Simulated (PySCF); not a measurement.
C$_{2}$H$_{7}$N, triplet, at the geometry of the source list (a higher spin typed on purpose: for a closed-shell molecule this is an excited state). Base run: B3LYP/def2-SVP (PySCF).

Input for PySCF:
```python
from pyscf import gto, scf, dft, solvent

mol = gto.M(
    atom='''
C     1.04690000    0.47420000   -0.02310000
C    -0.08440000   -0.53690000   -0.15580000
N    -1.36830000    0.14150000   -0.05070000
H     2.00860000   -0.01540000   -0.15110000
H     0.93950000    1.25090000   -0.77570000
H     1.02360000    0.94200000    0.96030000
H     0.04840000   -1.33170000    0.59900000
H    -0.04560000   -1.00550000   -1.14360000
H    -2.12820000   -0.52960000   -0.10670000
H    -1.44060000    0.61050000    0.84750000
''',
    basis='def2-svp',
    spin=2,
    verbose=4,
)

mf = dft.UKS(mol)
mf.xc = 'b3lyp'
mf.kernel()
```

Variants of this job, named by their change:

```tsv
change	ΔE vs base (kcal/mol)	dipole (D)	outcome
base	0.000	1.96	converged
model = IEF-PCM; solvent = dichloromethane; lebedev_order = 41	-1.52	3.08	converged
model = IEF-PCM; solvent = dichloromethane; r_probe = 0.5	-1.18	2.84	converged
model = IEF-PCM; solvent = dichloromethane	-1.52	3.07	converged
model = IEF-PCM; solvent = dichloromethane; vdw_scale = 1.1	-1.78	3.01	converged
model = IEF-PCM; solvent = toluene	-0.74	2.44	converged
model = IEF-PCM; solvent = acetonitrile	-	-	not converged
model = ddCOSMO; solvent = dichloromethane	-1.63	3.09	converged
model = IEF-PCM; solvent = 2-propanol	-1.80	3.69	converged
model = IEF-PCM; solvent = dichloromethane; vdw_scale = 1.4	-1.33	2.99	converged
model = C-PCM; solvent = dichloromethane	-1.63	3.27	converged
model = IEF-PCM; solvent = dichloromethane; vdw_scale = 1.0	-2.47	2.78	converged
```

The base is the gas phase, so ΔE is the electrostatic part of solvation at a fixed geometry, without cavity and dispersion terms.

Open shells are given as the SCF converged; they aren't shown to be the lowest states, and a large step between rows can be another state.
